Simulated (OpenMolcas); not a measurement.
# CH (SMILES [CH]): levels of theory compared

Wanted: a comparison of 6 runs (UB3LYP/6-31G**, UM06-2X/6-31G**, UPBE/6-31G**, UPBE0/6-31G**, USVWN5/6-31G**, ROCCSD(T)/6-31G**) of CH. 

The calculation is run with OpenMolcas 26.06.

3 further runs of the same task are left out: 1 that didn't finish, 2 set aside as unsound or not needed.

## (1) The system as given

The species is CH (2 atoms), meant as a doublet with charge 0. SMILES: `[CH]`. The C1–H2 distance was set to 1.393 Å, away from the relaxed value.

Bond lengths: C1–H2 1.393 Å.

## (2) The energy at UB3LYP/6-31G(d,p) (spherical functions) (run 1)

mol.xyz reads:

```xyz
2

C      0.000000     0.000000    -0.278560
H      0.000000     0.000000     1.114340
```

run.input reads:

```
* CH Kohn-Sham DFT
>>> EXPORT MOLCAS_PRINT=2

&gateway
  baslib
  $CurrDir
  coord
  mol.xyz
  basis
  6-31Gss
  group
  NoSym

&seward
  gridinput
  Grid=UltraFine
  End of Grid

&scf
  uhf
  spin
  2
  ksdft
  B3LYP
  thresholds
  1e-10 1e-07 1e-07 1e-05
  prorbitals
  1 1
```

The basis set 6-31G** is read from a file made from the Basis Set Exchange's data (not shown).

Started as:

```sh
export MOLCAS_MEM=1860
pymolcas run.input > run.log
```

Output:

```text
--- Start Module: gateway ---
[...]
--- Stop Module: gateway /rc=_RC_ALL_IS_WELL_ ---
--- Start Module: seward ---
[...]
      Basis functions           19
--- Stop Module: seward /rc=_RC_ALL_IS_WELL_ ---
--- Start Module: scf ---
[...]
       Convergence after  11 Iterations
[...]
::    Total KS-DFT energy                             -38.4585480248
[...]
      Total spin, S                                     0.5014853956
[...]
      Total electronic charge=    7.000000
      Total            charge=   -0.000000
[...]
      Dipole Moment (debye):
      Origin of the operator (angstrom)=    0.0000    0.0000   -0.1706
                   X=  5.5103E-16               Y=  1.5972E-16               Z=  8.1471E-01           Total=  8.1471E-01
      Quadrupole Moment (debye*angstrom):
[...]
--- Stop Module: scf /rc=_RC_ALL_IS_WELL_ ---
[...]
```

Run time: 4.2 s. Hardware: 1 thread of Arm Neoverse V1, shared host; peak memory 0.37 GiB.

## (3) A single-point energy at UM06-2X/6-31G(d,p) (spherical functions) (run 2)

mol.xyz is that of step 2.

run.inp reads:

```
>>> EXPORT MOLCAS_PRINT=2

&gateway
 baslib=$CurrDir
 coord=mol.xyz
 basis=6-31Gss
 group=NoSym

&seward
 gridinput
 Grid=UltraFine
 End of Grid

&scf
 uhf
 spin=2
 ksdft=M062X
 thresholds=1e-10 1e-07 1e-07 1e-05
 prorbitals=1 1
```

The basis set 6-31G** is read from a file made from the Basis Set Exchange's data (not shown).

Started as:

```sh
export MOLCAS_MEM=1860
pymolcas run.inp > run.log
```

Output:

```text
--- Start Module: gateway ---
[...]
--- Stop Module: gateway /rc=_RC_ALL_IS_WELL_ ---
--- Start Module: seward ---
[...]
      Basis functions           19
--- Stop Module: seward /rc=_RC_ALL_IS_WELL_ ---
--- Start Module: scf ---
[...]
       Convergence after 106 Iterations
[...]
::    Total KS-DFT energy                             -38.4319525970
[...]
      Total spin, S                                     0.5021922373
[...]
      Total electronic charge=    7.000000
      Total            charge=   -0.000000
[...]
      Dipole Moment (debye):
      Origin of the operator (angstrom)=    0.0000    0.0000   -0.1706
                   X=  7.4287E-11               Y=  4.3847E-12               Z=  8.2691E-01           Total=  8.2691E-01
      Quadrupole Moment (debye*angstrom):
[...]
--- Stop Module: scf /rc=_RC_ALL_IS_WELL_ ---
[...]
```

Wall time 31 s (1 thread of Arm Neoverse V1, shared host); peak memory 0.37 GiB.

Runs 3 to 5 aren't shown in full; the table further down has their settings and results.

## (4) A single-point energy at ROCCSD(T)/6-31G(d,p) (spherical functions) (run 6)

mol.xyz is that of step 3.

run.inp reads:

```
&GATEWAY
BasLib=$CurrDir
Coord=mol.xyz
Basis=6-31Gss
Group=NoSym
&SEWARD
&SCF
UHF
Spin=2
Thresholds=1e-10 1e-07 1e-07 1e-05
PrOrbitals=1 1
&RASSCF
FileOrb=$Project.UnaOrb
Spin=2
Nactel=1 0 0
Inactive=3
Ras2=1
OutOrbitals=Canonical
OrbListing=Nothing
&MOTRA
JobIph
Frozen=1
&CCSDT
CCT
Triples=3
Iterations=80
Accuracy=1e-08
Extrapolation=5 4
```

The basis set 6-31G** is read from a file made from the Basis Set Exchange's data (not shown).

Started as:

```sh
export MOLCAS_MEM=1860
pymolcas run.inp > run.log
```

Output:

```text
--- Start Module: gateway ---
[...]
--- Stop Module: gateway /rc=_RC_ALL_IS_WELL_ ---
[...]
      Basis functions           19
[...]
       Convergence after  14 Iterations
[...]
::    Total SCF energy                                -38.2387938575
[...]
      Total spin, S                                     0.5069976619
[...]
      Number of active orbitals                  1
[...]
      Spin quantum number                      0.5
[...]
      Active orbitals                            1
[...]
      Number of CSFs                             1
[...]
      Number of root(s) required                 1
[...]
      Convergence after  7 iterations
[...]
      printout of CI-coefficients larger than  0.05 for root  1
      energy=     -38.234812
      conf/sym  1     Coeff  Weight
             1  u   1.00000 1.00000
      Natural orbitals and occupation numbers for root  1
      sym 1:   1.000000
      ************************************************************************************************************************
      *                                                    Final results                                                     *
[...]
::    RASSCF root number  1 Total energy:    -38.23481188
[...]
      Total electronic charge=    7.000000
      Total            charge=   -0.000000
[...]
      Dipole Moment (debye):
      Origin of the operator (angstrom)=    0.0000    0.0000   -0.1706
                   X= -3.2751E-14               Y= -1.2303E-13               Z=  9.3017E-01           Total=  9.3017E-01
      Quadrupole Moment (debye*angstrom):
[...]
--- Start Module: motra ---
[...]
      *** WARNING: Default frozen orbitals is overwritten by user input.
      *** Default values:   1
[...]
--- Stop Module: motra /rc=_RC_ALL_IS_WELL_ ---
--- Start Module: ccsdt ---
[...]
      Convergence after                    16  Iterations
      Total energy (diff) :     -38.34699380      -0.00000000
[...]
 METHOD                       : CCSD+T(CCSD)+<T3(1)WT1>+<T3(1)UT2> = CCSD(T)
[...]
       CCSD     =       -38.3469938025890
[...]
--- Stop Module: ccsdt /rc=_RC_ALL_IS_WELL_ ---
[...]
```

Wall time 2.5 s (1 thread of Arm Neoverse V1, shared host); peak memory 0.37 GiB.

## (5) Overview of the runs

| run | level | integration grid | frozen core orbitals | energy (Eh) | dipole moment (D) | HOMO energy (eV) | LUMO energy (eV) | wall time |
| --- | --- | --- | --- | --- | --- | --- | --- | --- |
| 1 | UB3LYP/6-31G** (spherical functions) | UltraFine | – | -38.458548 | 0.81 | -6.90 | -3.76 | 4.2 s |
| 2 | UM06-2X/6-31G** (spherical functions) | UltraFine | – | -38.431953 | 0.83 | -8.34 | -2.21 | 31 s |
| 3 | UPBE/6-31G** (spherical functions) | UltraFine | – | -38.394828 | 0.79 | -5.56 | -5.02 | 3.9 s |
| 4 | UPBE0/6-31G** (spherical functions) | UltraFine | – | -38.400583 | 0.86 | -7.25 | -3.55 | 3.9 s |
| 5 | USVWN5/6-31G** (spherical functions) | UltraFine | – | -38.055088 | 0.87 | -5.45 | -5.36 | 3.3 s |
| 6 | ROCCSD(T)/6-31G** (spherical functions) | – | 1 | -38.349274 | – | – | – | 2.5 s |

## (6) What came out

```
             quantity         value
  run 6: total energy  -38.34927 Eh
run 6: (T) correction     -2.28 mEh
```

In words: Over runs 1, 2, 3, 4, 5 the dipole moment (its size) runs from 0.79 D (UPBE/6-31G**) to 0.87 D (USVWN5/6-31G**). Totals of different functionals can't be ranked against each other. All runs together took 49 s, the longest 31 s.
